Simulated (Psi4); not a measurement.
# BHSCl (SMILES S[B]Cl) at UM06-2X/def2-SVP (density fitting with def2-universal-jkfit, sweep point 3)

Aim: the vertical doublet–quartet gap of BHSCl at UM06-2X/def2-SVP (density fitting with def2-universal-jkfit, sweep point 3), from 2 runs. The job is set up through a Python script.

Program for the calculation: Psi4 1.11.

2 further runs of the same task are left out: 2 set aside as unsound or not needed.

## (1) Starting point

BHSCl: 4 atoms, total charge 0, spin state doublet. As SMILES, `S[B]Cl`. Geometry: relaxed at PBE0-D4/def2-TZVP.

Bond lengths: S1–B2 1.766 Å, B2–Cl3 1.722 Å, S1–H4 1.344 Å. Angles: S1–B2–Cl3 124.8°, B2–S1–H4 96.3°.

## (2) The energy at UM06-2X/def2-SVP (density fitting with def2-universal-jkfit, sweep point 3)

The input, job.py:

```python
import psi4

psi4.set_memory(1600000000)
psi4.set_num_threads(1)
psi4.set_output_file('run.log', False)

mol = psi4.geometry("""
0 2
S      1.07034088    -1.49118288     1.00420046
B     -0.56616195     0.89894272    -0.65346729
Cl    -3.80609739     1.16407129    -0.80747997
H      3.40698723    -0.68578161     0.41838536
units bohr
symmetry c1
""")

options = {'basis': 'def2-SVP', 'reference': 'uks', 'puream': True, 'scf_type': 'df', 'dft_radial_points': 99, 'dft_spherical_points': 590, 'df_basis_scf': 'def2-universal-jkfit', 'maxiter': 150}
psi4.set_options(options)

E = psi4.energy('m06-2x', molecule=mol)
print(f'm06-2x energy: {E:.10f} Eh')
for k, v in sorted(psi4.core.scalar_variables().items()):
    print(f'{k:45s} {v:18.10f}')
```

On the command line:

```console
$ python job.py
```

run.log:

```text
[...]
  Running in c1 symmetry.
[...]
  Nuclear repulsion =  106.345080281420010
[...]
  Multiplicity = 2
[...]
  Nalpha       = 20
  Nbeta        = 19
[...]
    Number of basis functions: 55
[...]
   @DF-UKS iter   1:  -883.47845921604471   -1.39849e-01   3.82046e-03 DIIS/ADIIS
[...]
   @DF-UKS iter  10:  -883.50960180829782   -1.05542e-08   2.38617e-07 DIIS
[...]
   @S^2 Observed:                7.558505470E-01
[...]
    Orbital Energies [Eh]
    ---------------------
    Alpha Occupied:
       1A   -102.651357     2A    -89.921895     3A     -9.822227
       4A     -8.287717     5A     -7.547654     6A     -7.543715
       7A     -7.543654     8A     -7.142854     9A     -6.210169
      10A     -6.208682    11A     -6.205588    12A     -0.951886
      13A     -0.848832    14A     -0.571475    15A     -0.497182
      16A     -0.448936    17A     -0.433133    18A     -0.417545
      19A     -0.348172    20A     -0.255157
    Alpha Virtual:
      21A     -0.014450    22A      0.060001    23A      0.155128
      24A      0.181425    25A      0.214164    26A      0.287376
[...]
  @DF-UKS Final Energy:  -883.50960180829782
   => Energetics <=
    Nuclear Repulsion Energy =            106.3450802814200102
    One-Electron Energy =               -1429.9608350177418288
    Two-Electron Energy =                 467.7512666669452415
    DFT Exchange-Correlation Energy =     -27.6451137389212143
    Empirical Dispersion Energy =           0.0000000000000000
    VV10 Nonlocal Energy =                  0.0000000000000000
    Total Energy =                       -883.5096018082978162
[...]
 Multipole Moments:
 ------------------------------------------------------------------------------------
     Multipole            Electronic (a.u.)      Nuclear  (a.u.)        Total (a.u.)
 ------------------------------------------------------------------------------------
 L = 1.  Multiply by 2.5417464519 to convert [e a0] to [Debye]
 Dipole X            :         -2.7628166            3.2177625            0.4549459
 Dipole Y            :          1.2807185           -1.3650286           -0.0843101
 Dipole Z            :         -0.8702031            0.9249063            0.0547032
 Magnitude           :                                                    0.4659146
[...]
```

On the terminal:

```text
m06-2x energy: -883.5096018083 Eh
CURRENT ENERGY                                   -883.5096018083
CURRENT REFERENCE ENERGY                         -883.5096018083
DD SOLVATION ENERGY                                 0.0000000000
DFT FUNCTIONAL TOTAL ENERGY                      -883.5096018083
DFT TOTAL ENERGY                                 -883.5096018083
DFT VV10 ENERGY                                     0.0000000000
DFT XC ENERGY                                     -27.6451137389
GRID ELECTRONS ALPHA                               19.9999999083
GRID ELECTRONS BETA                                18.9999999113
GRID ELECTRONS TOTAL                               38.9999998196
NUCLEAR REPULSION ENERGY                          106.3450802814
ONE-ELECTRON ENERGY                             -1429.9608350177
PCM POLARIZATION ENERGY                             0.0000000000
PE ENERGY                                           0.0000000000
SCF ITERATION ENERGY                             -883.5096018083
SCF ITERATIONS                                     10.0000000000
SCF TOTAL ENERGY                                 -883.5096018083
TWO-ELECTRON ENERGY                               467.7512666669
XC GRID RADIAL POINTS                              99.0000000000
XC GRID SPHERICAL POINTS                          590.0000000000
XC GRID TOTAL POINTS                           219483.0000000000
```

Run time: 8.1 s. Hardware: 1 thread of AMD EPYC 9R45 (Zen 5), shared host; peak memory 0.93 GiB.

## (3) The quartet at the same level

The input, bclhs.py:

```python
import psi4

psi4.set_memory('1600 MB')
psi4.set_num_threads(1)
psi4.set_output_file('psi4.out', False)

molecule = psi4.geometry("""
0 4
S      1.07034088    -1.49118288     1.00420046
B     -0.56616195     0.89894272    -0.65346729
Cl    -3.80609739     1.16407129    -0.80747997
H      3.40698723    -0.68578161     0.41838536
units au
symmetry c1
""")

psi4.set_options({
    'basis': 'def2-SVP',
    'reference': 'uks',
    'puream': True,
    'scf_type': 'df',
    'dft_radial_points': 99,
    'dft_spherical_points': 590,
    'df_basis_scf': 'def2-universal-jkfit',
    'maxiter': 150,
})

energy_value = psi4.energy('m06-2x')
print(f'total energy {energy_value:.8f} hartree = {energy_value * 27.211386:.5f} eV')
```

On the command line:

```console
$ python bclhs.py
```

psi4.out:

```text
[...]
  Running in c1 symmetry.
[...]
  Nuclear repulsion =  106.345080281420010
[...]
  Multiplicity = 4
[...]
  Nalpha       = 21
  Nbeta        = 18
[...]
    Number of basis functions: 55
[...]
   @DF-UKS iter   1:  -883.24807849549643    9.05316e-02   5.27510e-03 DIIS/ADIIS
[...]
   @DF-UKS iter  10:  -883.31741091820993   -4.51791e-08   8.87631e-07 DIIS
[...]
   @S^2 Observed:                3.758406246E+00
[...]
    Orbital Energies [Eh]
    ---------------------
    Alpha Occupied:
       1A   -102.615902     2A    -90.021796     3A     -9.785165
       4A     -8.381967     5A     -7.510037     6A     -7.509465
       7A     -7.507041     8A     -7.052255     9A     -6.314479
      10A     -6.302257    11A     -6.299485    12A     -0.940167
      13A     -0.905262    14A     -0.596743    15A     -0.523182
      16A     -0.471973    17A     -0.469075    18A     -0.394397
      19A     -0.391051    20A     -0.229016    21A     -0.153065
    Alpha Virtual:
      22A      0.017397    23A      0.144263    24A      0.179956
      25A      0.217138    26A      0.307074    27A      0.337321
[...]
  @DF-UKS Final Energy:  -883.31741091820993
   => Energetics <=
    Nuclear Repulsion Energy =            106.3450802814200102
    One-Electron Energy =               -1429.3217352736833163
    Two-Electron Energy =                 467.3000344795686374
    DFT Exchange-Correlation Energy =     -27.6407904055152684
    Empirical Dispersion Energy =           0.0000000000000000
    VV10 Nonlocal Energy =                  0.0000000000000000
    Total Energy =                       -883.3174109182099301
[...]
 Multipole Moments:
 ------------------------------------------------------------------------------------
     Multipole            Electronic (a.u.)      Nuclear  (a.u.)        Total (a.u.)
 ------------------------------------------------------------------------------------
 L = 1.  Multiply by 2.5417464519 to convert [e a0] to [Debye]
 Dipole X            :         -1.9675532            3.2177625            1.2502092
 Dipole Y            :          0.2900562           -1.3650286           -1.0749725
 Dipole Z            :         -0.1841333            0.9249063            0.7407730
 Magnitude           :                                                    1.8075767
[...]
```

Standard output:

```text
total energy -883.31741092 hartree = -24036.29103 eV
```

It took 8.1 s on 1 thread of AMD EPYC 9R45 (Zen 5), shared host; peak memory 0.93 GiB.

## (4) Outcome

At UM06-2X/def2-SVP (density fitting with def2-universal-jkfit, sweep point 3):

| quantity | value |
| --- | --- |
| doublet: total energy | -883.50960 Eh |
| doublet: dipole moment | 1.18 D |
| doublet: HOMO energy (highest over α and β) | -6.94 eV |
| doublet: LUMO energy (lowest over α and β) | -1.00 eV |
| doublet: ⟨S²⟩ | 0.756 |
| quartet: total energy | -883.31741 Eh |
| quartet: dipole moment | 4.59 D |
| quartet: HOMO energy (highest over α and β) | -4.17 eV |
| quartet: ⟨S²⟩ | 3.758 |
| vertical energy of the quartet above the doublet | 5.230 eV |

At this shape the quartet lies 5.23 eV (121 kcal/mol) above the doublet.
